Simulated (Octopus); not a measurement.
# PF5 (pentafluorophosphorane): a chain of runs

We compute energy and forces (PBE), then energy and forces (PBE), then energy and gradient (PBE), then energy and gradient (PBE) of PF5 (pentafluorophosphorane). The setting varied is the grid spacing. 

The calculation is run with Octopus 16.4.

3 further runs of the same task are left out: 3 set aside as unsound or not needed.

**1. The structure to begin with**

The species is PF5 (6 atoms), meant as a singlet with charge 0. As SMILES, `FP(F)(F)(F)F`. Geometry: relaxed at PBE0-D4/def2-TZVP.

Bond lengths: F1–P2 1.542 Å, P2–F3 1.542 Å, P2–F4 1.579 Å, P2–F5 1.542 Å, P2–F6 1.579 Å. Angles: F1–P2–F3 120.0°, F1–P2–F4 90.0°, F1–P2–F5 120.0°, F1–P2–F6 90.0°, F3–P2–F4 90.0°, F3–P2–F5 120.0°, F3–P2–F6 90.0°, F4–P2–F5 90.0°, F4–P2–F6 180.0°, F5–P2–F6 90.0°.

**2. Energy and forces at PBE (scalar, in the pseudopotentials, sg15 potentials, box margin 5 angstrom, extra states 0, grid spacing 0.195 angstrom, mix field default) (run 4)**

Command:

```sh
$ OMP_NUM_THREADS=1 octopus > gs.log
```

Standard output:

```text
Version                : 16.4
************************** Calculation Mode **************************
Input: [CalculationMode = gs]
Input: [SpinComponents = unpolarized]
******************************* Space ********************************
Octopus will run in 3 dimension(s).
Octopus will treat the system as periodic in 0 dimension(s).
Input: [AllElectronType = no]
Input: [PseudopotentialSet = sg15]
Reading Coordinates from Coordinates block
****************************** Species *******************************
  Species 'F'
    type             : pseudopotential
    file format      : UPF2
    valence charge   : 7.0
    atomic number    :   9
    form on file     : kleinman-bylander
    lmax             : 1
    llocal           : -1
    projectors per l : 2
    total projectors : 4
    application form : kleinman-bylander
    orbitals         :  0
    bound orbitals   :  0
  Species 'P'
    type             : pseudopotential
    file format      : UPF2
    valence charge   : 5.0
    atomic number    :  15
    form on file     : kleinman-bylander
    lmax             : 1
    llocal           : -1
    projectors per l : 2
    total projectors : 4
    application form : kleinman-bylander
    orbitals         :  0
    bound orbitals   :  0
Refinement of some symmetry elements was terminated before convergence was reached.
Some symmetry elements may remain unidentified.
***************************** Symmetries *****************************
Symmetry elements : (C3) 3*(C2) (S3) 4*(sigma)
Symmetry group    : D3h
Input: [CurvMethod = curv_affine]
Input: [DerivativesStencil = stencil_star]
Input: [SmearingFunction = semiconducting]
Input: [SymmetrizeDensity = no]
******************************* States *******************************
Total electronic charge  =       40.000
Number of states         =       20
States block-size        =        4
************************** Parallelization ***************************
Info: Octopus will run in *serial*
******************************** Grid ********************************
Simulation Box:
  Type = minimum
  Radius  [A] =   5.000
Main mesh:
  Spacing [A] = ( 0.195, 0.195, 0.195)    volume/point [A^3] =      0.00741
  # inner mesh =     131536
  # total mesh =     179848
  Grid Cutoff [eV] =   988.902370    Grid Cutoff [Ry] =    72.682990
Input: [StatesPack = yes]
Input: [StatesOrthogonalization = cholesky_serial]
Info: the XCFunctional has been selected to match the pseudopotentials
      used in the calculation.
**************************** Theory Level ****************************
Input: [TheoryLevel = kohn_sham]
Exchange-correlation:
  Exchange
    Perdew, Burke & Ernzerhof (GGA)
  Correlation
    Perdew, Burke & Ernzerhof (GGA)
****************************** Hartree *******************************
Input: [DressedOrbitals = no]
The chosen Poisson solver is 'interpolating scaling functions'
Input: [FilterPotentials = filter_TS]
Info: Pseudopotential for F
  Radii for localized parts:
    local part     =  1.2 A
    non-local part =  1.2 A
    orbitals       =  0.0 A
Info: Pseudopotential for P
  Radii for localized parts:
    local part     =  1.3 A
    non-local part =  1.7 A
    orbitals       =  0.0 A
Input: [RelativisticCorrection = non_relativistic]
Input: [DFTULevel = dft_u_none]
Input: [MagneticConstrain = 0]
****************** Approximate memory requirements *******************
Mesh
  global  :       1.4 MiB
  local   :       5.5 MiB
  total   :       6.9 MiB
States
  real    :      27.4 MiB (par_kpoints + par_states + par_domains)
  complex :      54.9 MiB (par_kpoints + par_states + par_domains)
Info: Generating external potential
      done.
Input: [InteractionTiming = timing_exact]
Info: Octopus initialization completed.
Info: Starting calculation mode.
Info: Allocating ground state wave-functions
      Block       1 contains       4 states:       1 -       4
      Block       2 contains       4 states:       5 -       8
      Block       3 contains       4 states:       9 -      12
      Block       4 contains       4 states:      13 -      16
      Block       5 contains       4 states:      17 -      20
Info: Ground-state allocation done.
**************************** Eigensolver *****************************
Input: [Eigensolver = cg]
Input: [Preconditioner = pre_filter]
Input: [PreconditionerFilterFactor = 0.5000]
Input: [SubspaceDiagonalization = standard]
Input: [MixField = potential] (what to mix during SCF cycles)
Input: [MixingScheme = broyden]
Info: Mixing uses    4 steps and restarts after   20 steps.
Input: [LCAOStart = lcao_states]
Input: [LCAOScaleFactor = 1.000]
Input: [LCAOMaximumOrbitalRadius = 10.58 A]
** Warning:
**   The are no atomic orbitals available, cannot do LCAO.
Info: Unnormalized total charge =     39.975566
Info: Renormalized total charge =     40.000000
Info: Setting up Hamiltonian.
Orthogonalizing wavefunctions.
Info: Ground-state restart information will be written to 'restart/gs'.
Info: SCF using real wavefunctions.
Info: Starting SCF iteration.
*********************** SCF CYCLE ITER #    1 ************************
 etot  =  4.45805435E+03 abs_ev   =  3.03E+04 rel_ev   =  1.36E+01
 ediff =        1.64E+02 abs_dens =  7.06E+01 rel_dens =  1.77E+00
Converged eigenvectors: 0
#  State  Eigenvalue [eV]  Occupation    Error
      1        3.776487    2.000000   ( 1.6E+00)
      2       47.051993    2.000000   ( 3.0E+00)
      3       50.966163    2.000000   ( 3.2E+00)
      4       53.492003    2.000000   ( 3.2E+00)
      5       54.482734    2.000000   ( 3.2E+00)
      6       56.033052    2.000000   ( 3.2E+00)
      7       56.427461    2.000000   ( 3.2E+00)
      8       57.551721    2.000000   ( 3.2E+00)
  [output of 3 eigenvalues skipped: maximum error = 3.2E+00]
     12       59.736414    2.000000   ( 3.1E+00)
     13       60.601080    2.000000   ( 3.2E+00)
     14       61.095712    2.000000   ( 3.1E+00)
     15       61.345866    2.000000   ( 3.1E+00)
     16       62.638271    2.000000   ( 3.1E+00)
     17       63.105924    2.000000   ( 3.1E+00)
     18       63.248014    2.000000   ( 3.1E+00)
     19       64.009181    2.000000   ( 3.1E+00)
     20       65.237455    2.000000   ( 3.1E+00)
                                                                     ^
*********************** SCF CYCLE ITER #    2 ************************
 etot  = -6.69744597E+03 abs_ev   =  5.51E+03 rel_ev   =  1.68E+00
 ediff =        4.10E+02 abs_dens =  7.33E+01 rel_dens =  1.83E+00
Converged eigenvectors: 0
#  State  Eigenvalue [eV]  Occupation    Error
      1     -102.398647    2.000000   ( 4.1E-01)
      2     -100.246358    2.000000   ( 7.3E-01)
      3     -100.157347    2.000000   ( 6.5E-01)
      4     -100.077422    2.000000   ( 6.6E-01)
      5      -99.486185    2.000000   ( 5.7E-01)
      6      -79.528684    2.000000   ( 5.9E-01)
      7      -78.746162    2.000000   ( 4.8E-01)
      8      -78.525078    2.000000   ( 5.2E-01)
  [output of 3 eigenvalues skipped: maximum error = 5.2E-01]
     12      -77.340823    2.000000   ( 4.8E-01)
     13      -76.990267    2.000000   ( 5.4E-01)
     14      -76.900739    2.000000   ( 5.1E-01)
     15      -76.600491    2.000000   ( 4.8E-01)
     16      -76.394979    2.000000   ( 5.0E-01)
     17      -75.479609    2.000000   ( 6.0E-01)
     18      -74.308715    2.000000   ( 5.7E-01)
     19      -71.729621    2.000000   ( 6.6E-01)
     20      -61.814286    2.000000   ( 7.1E-01)
                                                                     ^
[eigenvalue tables of the cycles between left out]
*********************** SCF CYCLE ITER #    3 ************************
 etot  = -5.90694499E+03 abs_ev   =  6.73E+02 rel_ev   =  2.58E-01
 ediff =        2.91E+01 abs_dens =  6.75E+00 rel_dens =  1.69E-01
*********************** SCF CYCLE ITER #    4 ************************
 etot  = -5.46007733E+03 abs_ev   =  3.43E+02 rel_ev   =  1.51E-01
 ediff =        1.64E+01 abs_dens =  2.30E+00 rel_dens =  5.74E-02
*********************** SCF CYCLE ITER #    5 ************************
 etot  = -4.82202593E+03 abs_ev   =  4.97E+02 rel_ev   =  2.81E-01
 ediff =        2.34E+01 abs_dens =  2.80E+00 rel_dens =  7.01E-02
*********************** SCF CYCLE ITER #    6 ************************
 etot  = -4.43377000E+03 abs_ev   =  3.04E+02 rel_ev   =  2.08E-01
 ediff =        1.43E+01 abs_dens =  1.39E+00 rel_dens =  3.48E-02
*********************** SCF CYCLE ITER #    7 ************************
 etot  = -3.36476258E+03 abs_ev   =  8.13E+02 rel_ev   =  1.25E+00
 ediff =        3.93E+01 abs_dens =  4.00E+00 rel_dens =  1.00E-01
*********************** SCF CYCLE ITER #    8 ************************
 etot  = -3.39516676E+03 abs_ev   =  3.09E+01 rel_ev   =  4.53E-02
 ediff =        1.12E+00 abs_dens =  4.18E-01 rel_dens =  1.04E-02
*********************** SCF CYCLE ITER #    9 ************************
 etot  = -3.43758723E+03 abs_ev   =  2.53E+01 rel_ev   =  3.58E-02
 ediff =        1.56E+00 abs_dens =  2.81E-01 rel_dens =  7.04E-03
*********************** SCF CYCLE ITER #   10 ************************
 etot  = -3.43253954E+03 abs_ev   =  1.13E+01 rel_ev   =  1.62E-02
 ediff =        1.85E-01 abs_dens =  1.15E-01 rel_dens =  2.88E-03
*********************** SCF CYCLE ITER #   11 ************************
 etot  = -3.43531057E+03 abs_ev   =  1.32E+00 rel_ev   =  1.90E-03
 ediff =        1.02E-01 abs_dens =  6.99E-02 rel_dens =  1.75E-03
*********************** SCF CYCLE ITER #   12 ************************
 etot  = -3.43787259E+03 abs_ev   =  1.50E+00 rel_ev   =  2.16E-03
 ediff =        9.42E-02 abs_dens =  1.69E-02 rel_dens =  4.23E-04
*********************** SCF CYCLE ITER #   13 ************************
 etot  = -3.44053928E+03 abs_ev   =  1.81E+00 rel_ev   =  2.59E-03
 ediff =        9.80E-02 abs_dens =  1.41E-02 rel_dens =  3.52E-04
*********************** SCF CYCLE ITER #   14 ************************
 etot  = -3.44108370E+03 abs_ev   =  1.46E-01 rel_ev   =  2.08E-04
 ediff =        2.00E-02 abs_dens =  7.86E-03 rel_dens =  1.97E-04
*********************** SCF CYCLE ITER #   15 ************************
 etot  = -3.44101702E+03 abs_ev   =  4.55E-02 rel_ev   =  6.52E-05
 ediff =        2.45E-03 abs_dens =  1.06E-03 rel_dens =  2.65E-05
*********************** SCF CYCLE ITER #   16 ************************
 etot  = -3.44096768E+03 abs_ev   =  1.27E-02 rel_ev   =  1.82E-05
 ediff =        1.81E-03 abs_dens =  8.39E-04 rel_dens =  2.10E-05
*********************** SCF CYCLE ITER #   17 ************************
 etot  = -3.44096572E+03 abs_ev   =  6.19E-04 rel_ev   =  8.86E-07
 ediff =        7.18E-05 abs_dens =  1.21E-04 rel_dens =  3.02E-06
*********************** SCF CYCLE ITER #   18 ************************
 etot  = -3.44096420E+03 abs_ev   =  8.88E-04 rel_ev   =  1.27E-06
 ediff =        5.60E-05 abs_dens =  1.23E-04 rel_dens =  3.08E-06
*********************** SCF CYCLE ITER #   19 ************************
 etot  = -3.44096311E+03 abs_ev   =  2.41E-03 rel_ev   =  3.45E-06
 ediff =        3.98E-05 abs_dens =  4.60E-05 rel_dens =  1.15E-06
*********************** SCF CYCLE ITER #   20 ************************
 etot  = -3.44096293E+03 abs_ev   =  1.57E-03 rel_ev   =  2.25E-06
 ediff =        6.61E-06 abs_dens =  3.18E-05 rel_dens =  7.95E-07
Converged eigenvectors: 0
#  State  Eigenvalue [eV]  Occupation    Error
      1      -33.553942    2.000000   ( 7.1E-07)
      2      -31.818961    2.000000   ( 1.2E-06)
      3      -31.810685    2.000000   ( 1.7E-06)
      4      -30.865548    2.000000   ( 8.8E-07)
      5      -29.990959    2.000000   ( 2.5E-06)
      6      -17.690682    2.000000   ( 5.3E-07)
      7      -15.185044    2.000000   ( 1.2E-06)
      8      -15.180545    2.000000   ( 1.6E-06)
  [output of 3 eigenvalues skipped: maximum error = 7.0E-07]
     12      -12.777475    2.000000   ( 1.1E-06)
     13      -12.775105    2.000000   ( 1.1E-06)
     14      -12.353642    2.000000   ( 3.2E-06)
     15      -11.678275    2.000000   ( 1.6E-06)
     16      -11.130348    2.000000   ( 2.0E-06)
     17      -10.713066    2.000000   ( 1.4E-06)
     18      -10.701355    2.000000   ( 9.4E-07)
     19      -10.011315    2.000000   ( 1.7E-06)
     20      -10.003411    2.000000   ( 3.5E-06)
                                                                     ^
Info: restarting mixing.
*********************** SCF CYCLE ITER #   21 ************************
 etot  = -3.44096232E+03 abs_ev   =  6.91E-04 rel_ev   =  9.89E-07
 ediff =        2.25E-05 abs_dens =  6.20E-06 rel_dens =  1.55E-07
Converged eigenvectors: 0
#  State  Eigenvalue [eV]  Occupation    Error
      1      -33.553927    2.000000   ( 1.5E-07)
      2      -31.818944    2.000000   ( 8.4E-07)
      3      -31.810670    2.000000   ( 3.1E-07)
      4      -30.865533    2.000000   ( 3.2E-07)
      5      -29.990944    2.000000   ( 7.0E-07)
      6      -17.690662    2.000000   ( 9.3E-08)
      7      -15.185026    2.000000   ( 4.0E-07)
      8      -15.180528    2.000000   ( 7.3E-07)
  [output of 3 eigenvalues skipped: maximum error = 1.3E-07]
     12      -12.777457    2.000000   ( 4.4E-07)
     13      -12.775087    2.000000   ( 4.7E-07)
     14      -12.353623    2.000000   ( 8.2E-07)
     15      -11.678257    2.000000   ( 6.1E-07)
     16      -11.130331    2.000000   ( 8.5E-07)
     17      -10.713050    2.000000   ( 5.8E-07)
     18      -10.701338    2.000000   ( 3.4E-07)
     19      -10.011298    2.000000   ( 1.3E-06)
     20      -10.003393    2.000000   ( 8.2E-07)
                                                                     ^
Info: SCF converged in   21 iterations
** Warning:
**   Some of the states are not fully converged!
Info: Number of matrix-vector products:       5819
Octopus emitted 2 warnings.
```

Wall time 50 s (1 thread of Arm Neoverse V2, shared host); peak memory 0.14 GiB.

(Part 1 of 4 ends here.)
